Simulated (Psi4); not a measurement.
# Si3H8 (trisilane) at HF/STO-3G

What is the energy change on altering one bond length of Si3H8 (trisilane) at HF/STO-3G? 

The calculation is run with Psi4 1.11.

2 further runs of the same task are left out: 2 set aside as unsound or not needed.

## (1) The system as given

The species is Si3H8 (11 atoms), meant as a singlet with charge 0. SMILES: `[SiH3][SiH2][SiH3]`. The coordinates come from a PBE0-D4/def2-TZVP relaxation.

Bond lengths: Si1–Si2 2.338 Å, Si2–Si3 2.338 Å, Si1–H4 1.488 Å, Si1–H5 1.488 Å, Si1–H6 1.488 Å, Si2–H7 1.490 Å, Si2–H8 1.490 Å, Si3–H9 1.488 Å, Si3–H10 1.488 Å, Si3–H11 1.488 Å. Some angles: Si1–Si2–Si3 110.4°, Si1–Si2–H7 109.6°, Si1–Si2–H8 109.6°, Si3–Si2–H7 109.6°, Si3–Si2–H8 109.6°, Si2–Si1–H4 111.2°, Si2–Si1–H5 109.8°, Si2–Si1–H6 109.8°, Si2–Si3–H9 109.8°, Si2–Si3–H10 109.8°.

## (2) The energy at HF/STO-3G

job.json reads:

```json
{
 "schema_name": "qcschema_input",
 "schema_version": 1,
 "molecule": {
  "schema_name": "qcschema_molecule",
  "schema_version": 2,
  "symbols": ["Si", "Si", "Si", "H", "H", "H", "H", "H", "H", "H", "H"],
  "geometry": [-2.4426033, 2.58274539, -0.99261644, -0.87413061, -1.5255759, -0.55996365, 3.08390075, -1.46340391, 1.40359408, -4.96213734, 2.58461622, -2.23955222, -0.66901974, 4.12043443, -2.53992419, -2.688211, 3.77962232, 1.53944649, -0.64893195, -2.72150798, -3.0994532, -2.66523193, -3.0628681, 0.97583567, 2.86473032, -0.29279417, 3.95034018, 4.88271216, 0.0600555, -0.12859586, 4.11886596, -4.0613238, 1.69087024],
  "molecular_charge": 0,
  "molecular_multiplicity": 1,
  "fix_symmetry": "c1",
  "fix_com": true,
  "fix_orientation": true
 },
 "driver": "energy",
 "model": {
  "method": "scf",
  "basis": "STO-3G"
 },
 "keywords": {
  "puream": true,
  "e_convergence": 1e-09,
  "d_convergence": 1e-08,
  "scf_type": "pk",
  "scf_properties": ["MAYER_INDICES", "DIPOLE", "LOWDIN_CHARGES"]
 }
}
```

The run is started by

```sh
psi4 --qcschema job.json -n 1 --memory 2200MB
```

stdout:

```text
[...]
  Running in c1 symmetry.
[...]
  Nuclear repulsion =  193.117837226625340
[...]
  Multiplicity = 1
[...]
  Nalpha       = 25
  Nbeta        = 25
[...]
    Number of basis functions: 35
[...]
   @RHF iter   1:  -861.46995569190904   -3.55845e+00   2.68443e-03 ADIIS/DIIS
[...]
   @RHF iter   8:  -861.47791517997712   -2.27374e-12   1.46348e-09 DIIS
[...]
    Orbital Energies [Eh]
    ---------------------
    Doubly Occupied:
       1A    -67.949506     2A    -67.949504     3A    -67.933497
       4A     -5.937760     5A     -5.937689     6A     -5.926296
       7A     -3.963225     8A     -3.963180     9A     -3.962568
      10A     -3.962471    11A     -3.962279    12A     -3.962246
      13A     -3.951324    14A     -3.950779    15A     -3.950262
      16A     -0.720749    17A     -0.666714    18A     -0.600432
      19A     -0.439615    20A     -0.424556    21A     -0.415038
      22A     -0.414645    23A     -0.394558    24A     -0.340287
      25A     -0.294685
[...]
  @RHF Final Energy:  -861.47791517997712
   => Energetics <=
    Nuclear Repulsion Energy =            193.1178372266253405
    One-Electron Energy =               -1585.2437714380985199
    Two-Electron Energy =                 530.6480190314960055
    Total Energy =                       -861.4779151799771171
[...]
 Multipole Moments:
 ------------------------------------------------------------------------------------
     Multipole            Electronic (a.u.)      Nuclear  (a.u.)        Total (a.u.)
 ------------------------------------------------------------------------------------
 L = 1.  Multiply by 2.5417464519 to convert [e a0] to [Debye]
 Dipole X            :          2.9995854           -3.0268878           -0.0273024
 Dipole Y            :          5.2334637           -5.2810475           -0.0475837
 Dipole Z            :          1.9194523           -1.9368370           -0.0173848
 Magnitude           :                                                    0.0575488
[...]
```

The result, in JSON:

```text
{
 "driver": "energy",
 "model": {
  "method": "scf",
  "basis": "STO-3G"
 },
 "success": true,
 "return_result": -861.4779151799771,
 "properties": {
  "calcinfo_nbasis": 35,
  "calcinfo_nmo": 35,
  "calcinfo_nalpha": 25,
  "calcinfo_nbeta": 25,
  "calcinfo_natom": 11,
  "nuclear_repulsion_energy": 193.11783722662534,
  "return_energy": -861.4779151799771,
  "scf_one_electron_energy": -1585.2437714380985,
  "scf_two_electron_energy": 530.648019031496,
  "scf_dipole_moment": [-0.02730235850284579, -0.04758372837360181, -0.01738476929384336],
  "scf_total_energy": -861.4779151799771,
  "scf_iterations": 8
 }
}
```

Wall time 4.5 s (1 thread of Intel Xeon Platinum 8175M at 2.50GHz (Skylake/Cascade Lake), shared host); peak memory 0.18 GiB.

## (3) The distorted shape at the same level

calc.py reads:

```python
import psi4

psi4.set_memory('2200 MB')
psi4.set_num_threads(1)
psi4.core.set_output_file('run.log', False)

mol = psi4.geometry("""
0 1
Si    -2.67789877     3.19905689    -1.05752097
Si    -0.87413061    -1.52557590    -0.55996365
Si     3.08390075    -1.46340391     1.40359408
H     -5.19743281     3.20092771    -2.30445676
H     -0.90431521     4.73674593    -2.60482873
H     -2.92350647     4.39593382     1.47454196
H     -0.64893195    -2.72150798    -3.09945320
H     -2.66523193    -3.06286810     0.97583567
H      2.86473032    -0.29279417     3.95034018
H      4.88271216     0.06005550    -0.12859586
H      4.11886596    -4.06132380     1.69087024
units au
symmetry c1
""")

psi4.set_options(dict(puream=True, e_convergence=1e-09, d_convergence=1e-08, scf_type='pk'))

energy_value, wavefunction = psi4.energy('scf/STO-3G', return_wfn=True)
psi4.oeprop(wavefunction, 'LOWDIN_CHARGES', 'MAYER_INDICES', 'QUADRUPOLE')
print('E =', round(energy_value, 9))
for k, v in sorted(psi4.core.scalar_variables().items()):
    print(f'{k:45s} {v:18.10f}')
```

The run is started by

```sh
python calc.py
```

run.log:

```text
[...]
  Running in c1 symmetry.
[...]
  Nuclear repulsion =  183.637830601829478
[...]
  Multiplicity = 1
[...]
  Nalpha       = 25
  Nbeta        = 25
[...]
    Number of basis functions: 35
[...]
   @RHF iter   1:  -861.42510893672238   -3.60942e+00   2.54705e-03 ADIIS/DIIS
[...]
   @RHF iter   8:  -861.43220791956639   -3.75167e-12   4.83608e-09 DIIS
[...]
    Orbital Energies [Eh]
    ---------------------
    Doubly Occupied:
       1A    -67.949182     2A    -67.943520     3A    -67.930105
       4A     -5.937443     5A     -5.933053     6A     -5.923939
       7A     -3.962916     8A     -3.962113     9A     -3.962079
      10A     -3.957862    11A     -3.957531    12A     -3.957506
      13A     -3.948521    14A     -3.947763    15A     -3.947711
      16A     -0.704918    17A     -0.660124    18A     -0.602957
      19A     -0.433061    20A     -0.420199    21A     -0.413313
      22A     -0.413044    23A     -0.397019    24A     -0.330454
      25A     -0.259855
[...]
  @RHF Final Energy:  -861.43220791956639
   => Energetics <=
    Nuclear Repulsion Energy =            183.6378306018294779
    One-Electron Energy =               -1566.4276964519328885
    Two-Electron Energy =                 521.3576579305371297
    Total Energy =                       -861.4322079195663946
[...]
 Multipole Moments:
 ------------------------------------------------------------------------------------
     Multipole            Electronic (a.u.)      Nuclear  (a.u.)        Total (a.u.)
 ------------------------------------------------------------------------------------
 L = 1.  Multiply by 2.5417464519 to convert [e a0] to [Debye]
 Dipole X            :         -0.3749926            0.3505833           -0.0244093
 Dipole Y            :         -0.8329945            0.7665126           -0.0664819
 Dipole Z            :         -0.2547891            0.2372524           -0.0175367
 Magnitude           :                                                    0.0729602
 L = 2.  Multiply by 1.3450342976 to convert [e a0^2] to [Debye ang]
 Quadrupole XX       :       -367.8492620          336.1697409          -31.6795211
 Quadrupole XY       :        205.0666037         -204.8269414            0.2396623
[...]
```

On the terminal:

```text
E = -861.43220792
CURRENT ENERGY                                   -861.4322079196
CURRENT REFERENCE ENERGY                         -861.4322079196
DD SOLVATION ENERGY                                 0.0000000000
HF KINETIC ENERGY                                 849.0821777827
HF POTENTIAL ENERGY                             -1710.5143857023
HF TOTAL ENERGY                                  -861.4322079196
HF VIRIAL RATIO                                     2.0145451529
NUCLEAR REPULSION ENERGY                          183.6378306018
ONE-ELECTRON ENERGY                             -1566.4276964519
PCM POLARIZATION ENERGY                             0.0000000000
PE ENERGY                                           0.0000000000
SCF ITERATION ENERGY                             -861.4322079196
SCF ITERATIONS                                      8.0000000000
SCF TOTAL ENERGY                                 -861.4322079196
TWO-ELECTRON ENERGY                               521.3576579305
```

Wall time 4.2 s (1 thread of Intel Xeon Platinum 8175M at 2.50GHz (Skylake/Cascade Lake), shared host); peak memory 0.18 GiB.

## (4) Results

Level: HF/STO-3G.

```
                                                           quantity          value
                                          first shape: total energy  -861.47792 Eh
                                         first shape: dipole moment         0.15 D
                                           first shape: HOMO energy       -8.02 eV
                                           first shape: LUMO energy       10.25 eV
                                         first shape: HOMO–LUMO gap       18.26 eV
                                      distorted shape: total energy  -861.43221 Eh
                                     distorted shape: dipole moment         0.19 D
                                       distorted shape: HOMO energy       -7.07 eV
                                       distorted shape: LUMO energy        7.59 eV
                                     distorted shape: HOMO–LUMO gap       14.66 eV
energy change with the Si1–Si2 bond stretched from 2.338 to 2.689 Å       1.244 eV
```

**Reading.** With the Si1–Si2 bond stretched from 2.338 to 2.689 Å the energy rises by 1.24 eV (120 kJ/mol). The first shape isn't relaxed at this level, so the change isn't measured from a minimum. The minimal basis adds a large error of its own.
